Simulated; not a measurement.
Compare A (`CCNCC`) with its isomer B (`CCC(C)N`).

Gas-phase electronic energies from the program, PBE0-D4/def2-TZVP geometries. CCSD(T)/CBS adds triple-zeta CCSD(T) − MP2 to the extrapolated MP2 energy (def2 sets, frozen cores). Functionals use def2-TZVPP. B3LYP here is the variant with VWN-RPA as its local correlation; programs differ in this. Each species was taken in one conformer, which may not be the lowest.

A:

Z-matrix (Å, degrees):
```
C
C 1 1.524
H 1 1.094 2 110.9
H 1 1.093 2 110.7 3 -119.5
H 1 1.092 2 111.9 3 120.5
N 2 1.449 1 116.5 3 -58.6
H 2 1.096 1 109.4 3 179.3
H 2 1.095 1 109.2 3 63.6
C 6 1.448 2 115.4 1 -63.7
H 6 1.014 2 110.1 1 61.3
C 9 1.514 6 110.7 2 -176.5
H 9 1.096 6 107.4 2 -56.8
H 9 1.103 6 113.6 2 60.3
H 11 1.092 9 110.6 6 57.4
H 11 1.092 9 111.0 6 178.3
H 11 1.094 9 110.9 6 -62.2
```

B:

Z-matrix (Å, degrees):
```
C
C 1 1.518
H 1 1.094 2 111.1
H 1 1.093 2 111.8 3 120.4
H 1 1.092 2 111.4 3 -119.9
C 2 1.530 1 114.1 3 -57.7
H 2 1.098 1 109.9 3 -179.8
H 2 1.096 1 109.3 3 64.0
N 6 1.457 2 114.9 1 -60.0
C 6 1.517 2 110.9 1 176.4
H 6 1.098 2 107.7 1 58.3
H 9 1.015 6 110.0 2 -60.8
H 9 1.012 6 111.0 2 57.4
H 10 1.095 6 110.4 2 62.8
H 10 1.092 6 111.3 2 -56.6
H 10 1.091 6 110.6 2 -177.8
```

Problem. Which isomer does CCSD(T)/CBS put lower? Give the gap. (Best estimate.)

Solution. Computed: B, by 8.4 kcal/mol.

Problem. Give E(B) − E(A) in kcal/mol with B3LYP-D4, BLYP-D4, CCSD(T)/def2-TZVPP, PBE-D4, B2PLYP, LDA (SPW92), B3LYP. (An estimate is asked.)

Solution. Computed: B3LYP-D4 -7.0, BLYP-D4 -6.7, CCSD(T)/def2-TZVPP -8.3, PBE-D4 -7.3, B2PLYP -7.2, LDA (SPW92) -7.8, B3LYP -6.3. None reverses the order clearly.

Problem. Does the order hold for the free energy at 298.15 K (harmonic terms from PBE0-D4)? (Estimate.)

Solution. The calculation gave: Yes: G(B) − G(A) = -8.1 kcal/mol, for one conformer each.

Largest T1 diagnostic: 0.009.

At CCSD(T), def2-SVP lies +1.3 kcal/mol from the extrapolated value and def2-TZVPP +0.2 kcal/mol. From BLYP to BHLYP (50 % exact exchange), in def2-TZVPP and without D4, E(B) − E(A) moves by −0.8 kcal/mol.

Wall times of runs on species here (16 atoms): BLYP-D4/def2-TZVPP single point (2 runs), 2.8 to 3.4 s each; PBE-D4/def2-TZVPP single point (2 runs), 3.4 to 3.7 s each; B3LYP-D4/def2-TZVPP single point (2 runs), 6.5 s each; CCSD(T)/def2-SVP single point (2 runs), 8.5 to 11 s each; PBE0-D4/def2-TZVP vibrational analysis (2 runs), 4 min each; CCSD(T)/def2-TZVPP single point (2 runs), 11 to 18 min each. They ran on 4 threads of Arm Neoverse V2 or Intel Xeon Platinum 8375C. The hosts were shared, and the program was a development build.
